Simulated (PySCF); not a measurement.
Gas-phase reaction: BH2F + 2 FO + H2 → BF(OH)2 + 2 HF

Energies from PySCF, thermal terms from the rigid-rotor harmonic-oscillator model, ideal gas at 1 bar. † marks an energy on the PBE0/def2-TZVP geometry and frequencies; other levels use their own. MP2 freezes the core. Open shells (unrestricted): FO (multiplicity 2, electronic degeneracy 4); the rest are closed-shell singlets. Spin-orbit splitting is ignored; it lowers the true energy and changes the entropy of FO. B3LYP is the form with VWN-RPA correlation. BH2F, BF(OH)2: computed as isolated molecules; such fragments, hydroxides, amides, oligomers or adducts are transient or little studied in the gas. MP2 isn't extrapolated to the basis-set limit; its ΔH°(298 K) is -1550.0 kJ in def2-SVP and -1597.0 kJ in def2-TZVPP. The harmonic model lacks anharmonicity and excited electronic states, which grow with temperature; levels with a mode under 35 cm⁻¹ are left out. Internal rotation in BF(OH)2 is treated as a harmonic vibration of one conformer, which makes the entropy rough.

| level | ΔE electronic, kJ | ΔH°(298 K), kJ | ΔS°(298 K), J/K | ΔG°(1600 K), kJ |
|---|---|---|---|---|
| B3LYP/def2-TZVP† | -1450 | -1408 | -164 | -1147 |
| M06-2X/def2-TZVP† | -1542 | -1501 | -164 | -1240 |
| MP2/def2-TZVPP† | -1639 | -1597 | -164 | -1336 |
| PBE0/def2-TZVP | -1481 | -1439 | -164 | -1178 |
| LDA/def2-TZVP† | -1576 | -1535 | -164 | -1273 |
ΔH° is lowest at MP2/def2-TZVPP† and highest at B3LYP/def2-TZVP†. No reference value is set beside these.
